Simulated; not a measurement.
Born–Oppenheimer molecular dynamics of CH₆Si (8 atoms, charge 0, multiplicity 1). It starts at the highest image of a converged band, a first-order saddle point between two minima.

These are results of an electronic-structure code, RKS revPBE-D4/def2-TZVP, not measurements.

```json
{"ensemble": "NVE (velocity Verlet)", "time step": "0.5 fs", "steps asked": "200", "starting velocities drawn for": "100 K", "seed": "3283"}
```

Frames 5 fs apart, positions in Å, forces in eV/Å.

Velocities at 20 fs (Å/ps):

```
Si -1.29 0.49 -3.82
C 6.46 0.72 2.31
H -7.57 -5.24 -28.13
H -10.15 1.49 22.67
H 9.15 -3.65 18.86
H -20.43 -8.47 46.89
H -12.34 -7.24 3.21
H 0.40 0.94 15.36
```

```xyz
8
Properties=species:S:1:pos:R:3:forces:R:3 time_fs=20 energy_less_start_eV=-0.243 T=412
Si 0.249 0.020 -0.551 -0.09 0.36 -1.33
C 1.054 0.015 1.737 0.24 -0.67 3.06
H 0.019 -0.038 2.024 -0.42 -0.30 -0.15
H 1.642 -0.896 1.963 -0.34 0.27 0.60
H 1.475 0.925 2.154 0.32 0.17 0.36
H 1.383 0.099 0.745 0.80 0.50 -2.87
H -0.713 1.078 -0.005 -0.15 -0.20 0.08
H -0.444 -1.236 -0.092 -0.36 -0.13 0.24
8
Properties=species:S:1:pos:R:3:forces:R:3 time_fs=25 energy_less_start_eV=-0.455 T=686
Si 0.241 0.024 -0.575 -0.87 -0.21 -0.72
C 1.082 0.015 1.783 -0.16 0.25 -0.33
H -0.016 -0.079 1.881 0.57 0.25 0.31
H 1.573 -0.890 2.133 0.12 -0.30 -0.09
H 1.526 0.904 2.267 -0.36 -0.12 -0.27
H 1.415 0.115 0.619 0.47 0.00 1.38
H -0.784 1.016 0.015 0.12 -0.13 -0.07
H -0.472 -1.232 -0.001 0.10 0.26 -0.21
8
Properties=species:S:1:pos:R:3:forces:R:3 time_fs=30 energy_less_start_eV=-0.294 T=480
Si 0.227 0.025 -0.605 -0.35 -0.32 -0.11
C 1.109 0.015 1.837 1.15 -0.60 -1.50
H 0.033 -0.072 1.802 -0.42 0.34 0.40
H 1.515 -0.917 2.284 0.05 0.29 -0.61
H 1.516 0.882 2.344 -0.15 0.45 0.03
H 1.565 0.146 0.613 -0.56 -0.38 2.16
H -0.833 0.930 0.023 0.07 0.25 -0.04
H -0.485 -1.184 0.048 0.19 -0.03 -0.32
8
Properties=species:S:1:pos:R:3:forces:R:3 time_fs=35 energy_less_start_eV=-0.347 T=549
Si 0.210 0.025 -0.637 0.00 0.19 -0.02
C 1.150 0.008 1.870 -2.28 0.64 3.85
H 0.042 0.010 1.811 0.43 0.00 -0.06
H 1.479 -0.913 2.328 0.16 -0.34 0.37
H 1.458 0.923 2.419 -0.14 -0.45 0.15
H 1.647 0.104 1.005 2.04 0.26 -4.09
H -0.867 0.894 0.017 -0.05 0.26 -0.10
H -0.462 -1.149 0.027 -0.16 -0.56 -0.09
8
Properties=species:S:1:pos:R:3:forces:R:3 time_fs=40 energy_less_start_eV=-0.360 T=566
Si 0.193 0.026 -0.669 -0.17 -0.04 0.39
C 1.173 0.011 1.939 2.07 -0.13 -1.48
H 0.096 0.089 1.802 -0.32 -0.39 -0.56
H 1.464 -0.946 2.418 -0.28 0.47 -0.03
H 1.389 0.899 2.532 0.54 0.10 0.26
H 1.925 0.075 0.953 -2.08 0.01 1.77
H -0.904 0.915 -0.011 0.18 -0.04 -0.14
H -0.462 -1.220 -0.025 0.06 0.03 -0.21
8
Properties=species:S:1:pos:R:3:forces:R:3 time_fs=45 energy_less_start_eV=-0.607 T=878
Si 0.174 0.026 -0.697 -0.02 -0.28 0.24
C 1.221 0.017 1.993 -0.78 0.58 0.29
H 0.138 0.088 1.691 0.53 -0.16 0.27
H 1.399 -0.917 2.520 -0.10 -0.34 0.02
H 1.415 0.865 2.683 0.04 -0.20 -0.46
H 1.878 0.060 1.121 0.34 0.14 -0.16
H -0.909 0.930 -0.070 -0.05 -0.13 -0.03
H -0.455 -1.291 -0.123 0.04 0.39 -0.17
8
Properties=species:S:1:pos:R:3:forces:R:3 time_fs=50 energy_less_start_eV=-0.520 T=767
Si 0.156 0.025 -0.724 0.60 0.20 -0.30
C 1.252 0.027 2.059 0.60 -0.88 -1.10
H 0.246 0.054 1.625 -0.58 0.37 0.37
H 1.310 -0.929 2.606 0.24 0.01 -0.37
H 1.461 0.822 2.760 -0.17 0.69 0.07
H 1.959 0.075 1.176 -0.14 -0.21 0.99
H -0.926 0.918 -0.134 -0.28 -0.05 0.15
H -0.445 -1.289 -0.255 -0.28 -0.13 0.19
8
Properties=species:S:1:pos:R:3:forces:R:3 time_fs=55 energy_less_start_eV=-0.454 T=684
Si 0.142 0.025 -0.753 0.29 0.31 -0.06
C 1.282 0.026 2.122 1.24 0.22 -1.78
H 0.273 0.097 1.645 0.21 0.31 0.22
H 1.274 -0.949 2.626 0.31 0.08 0.05
H 1.465 0.879 2.813 -0.28 -0.43 -0.35
H 2.123 0.059 1.270 -1.58 -0.20 1.73
H -1.000 0.889 -0.169 -0.01 -0.19 0.03
H -0.493 -1.303 -0.351 -0.19 -0.08 0.17
8
Properties=species:S:1:pos:R:3:forces:R:3 time_fs=60 energy_less_start_eV=-0.430 T=650
Si 0.130 0.027 -0.782 -0.31 -0.24 0.32
C 1.319 0.025 2.164 -2.13 -0.08 1.33
H 0.326 0.202 1.703 0.18 -0.23 -0.48
H 1.297 -0.950 2.658 -0.23 0.08 0.44
H 1.417 0.880 2.825 0.15 0.06 0.63
H 2.149 0.005 1.562 1.93 0.15 -2.13
H -1.078 0.821 -0.197 0.19 -0.09 -0.06
H -0.579 -1.329 -0.410 0.23 0.36 -0.06
8
Properties=species:S:1:pos:R:3:forces:R:3 time_fs=65 energy_less_start_eV=-0.270 T=449
Si 0.116 0.027 -0.809 -0.09 -0.15 0.10
C 1.335 0.023 2.222 2.47 0.38 -0.96
H 0.411 0.265 1.660 0.13 -0.42 -0.28
H 1.281 -0.930 2.769 -0.27 0.11 -0.19
H 1.399 0.867 2.942 0.29 -0.33 -0.19
H 2.372 -0.012 1.546 -2.74 0.25 1.48
H -1.117 0.736 -0.233 0.00 0.26 0.06
H -0.621 -1.289 -0.477 0.20 -0.10 -0.02
8
Properties=species:S:1:pos:R:3:forces:R:3 time_fs=70 energy_less_start_eV=-0.215 T=381
Si 0.101 0.027 -0.835 0.02 0.25 0.06
C 1.380 0.027 2.269 -4.62 0.30 2.65
H 0.524 0.237 1.568 0.13 -0.09 0.64
H 1.204 -0.892 2.844 -0.01 -0.25 -0.43
H 1.438 0.811 3.037 -0.13 0.32 -0.29
H 2.194 0.018 1.723 4.56 -0.30 -2.69
H -1.151 0.706 -0.259 0.03 0.27 0.02
H -0.619 -1.273 -0.549 0.01 -0.51 0.04
8
Properties=species:S:1:pos:R:3:forces:R:3 time_fs=75 energy_less_start_eV=-0.209 T=370
Si 0.086 0.028 -0.860 -0.32 -0.15 0.14
C 1.390 0.034 2.336 2.88 -0.51 -1.54
H 0.637 0.198 1.574 -0.71 0.52 -0.22
H 1.129 -0.910 2.831 0.41 -0.13 -0.10
H 1.459 0.829 3.081 -0.16 0.29 -0.15
H 2.447 -0.005 1.682 -2.48 -0.18 1.94
H -1.174 0.735 -0.281 0.20 -0.04 -0.06
H -0.603 -1.351 -0.615 0.18 0.20 -0.01
```

Of the whole run (100 fs, mean temperature of the second half 534 K): The conserved energy stayed within 0.51 meV per atom of its start (net change -0.16 meV per atom), so the integration is sound. The kinetic energy rose, since the run started high on the potential surface and went downhill. It ends in pieces (CH4 + H2Si), so much of that is their flight and rotation, not heat. A run of 0.1 ps of so small a system gives no equilibrium averages. The orbitals stay closed-shell, which can raise the energy where a bond breaks towards radicals; this wasn't checked here.

Run time: 3.4 min on 2 threads of Arm Neoverse V1, with other jobs on the host, peak memory 0.14 GiB.
